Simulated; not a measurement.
Bulk modulus (GPa) of a set of cubic elemental metals (21 solids), computed with PBE (PAW) and with r²SCAN0 (plane waves, PAW). The set holds measured phases with no doubt noted on the run or the magnetic state but for the caveats below. 1 more of the class have both values but aren't in it, for one of these reasons: built or high-temperature cells, doubts on the run or the magnetic state, unlike cells, values of zero, layered or molecular crystals. Solids without a value at one level (not run, failed, or a magnetic order lost), or held back for tests, aren't counted.

All rows, in order of the shift (worked out from unrounded values):

```csv
solid,PBE,r²SCAN0,shift (%)
bcc Li,13.9,12.7,-8.9
bcc Rb,2.78,2.63,-5.4
bcc K,3.58,3.41,-4.9
bcc Na,7.77,7.47,-3.9
bcc Cs,1.96,1.89,-3.6
fcc Ag,91.5,90.7,-0.8
fcc Ni,197,198,+0.1
bcc Ta,194,195,+0.2
fcc Cu,141,142,+0.9
fcc Ca,17.4,18.0,+4.0
fcc Pd,168,182,+8.7
fcc Sr,11.6,12.6,+8.9
fcc Au,139,153,+9.8
fcc Pt,248,282,+13.5
bcc W,303,345,+14.0
bcc V,182,211,+15.6
bcc Mo,259,300,+15.9
fcc Pb,39.2,45.7,+16.6
fcc Ir,347,417,+20
fcc Rh,257,309,+20
fcc Al,76.9,95.0,+24
```

The shift from PBE to r²SCAN0 has a median of +8.7 %, and eight in ten lie between -4.9 % and +20 %; r²SCAN0 is the larger in 15 and the smaller in 6 of 21. Each level is at its own cell, so the shift holds the change of volume too.

The program's runs of these crystals have no spin polarisation, but for fcc Ni. Meta-GGAs and exact exchange favour moments, which can bear on fcc Pd, bcc V, fcc Pt, fcc Rh, fcc Ni.

Density-functional runs with spin start from parallel moments for fcc Ni.

Spin–orbit coupling is left out, also for the solids with elements from indium on (bcc Ta, fcc Pt, bcc W, fcc Ir, bcc Cs, fcc Pb, fcc Au); its size isn't shown.

Exact exchange on metals is sensitive to the k mesh. Two r²SCAN0 rows are less certain, as their energies scatter about the fitted curve. For bcc Ta (by 0.4 meV/atom) the fit gives an unphysical pressure derivative of the bulk modulus, -1.7, where the fit to pressures gives 3.6, so its shift near zero shouldn't be read as a trend. For fcc Pt (0.3 meV/atom) the fit to pressures gives 287 GPa instead of 282.

Each level is taken at its own relaxed cell. The program's density-functional and Hartree–Fock values are scalar-relativistic unless marked +SOC, with PAW data made under PBE.
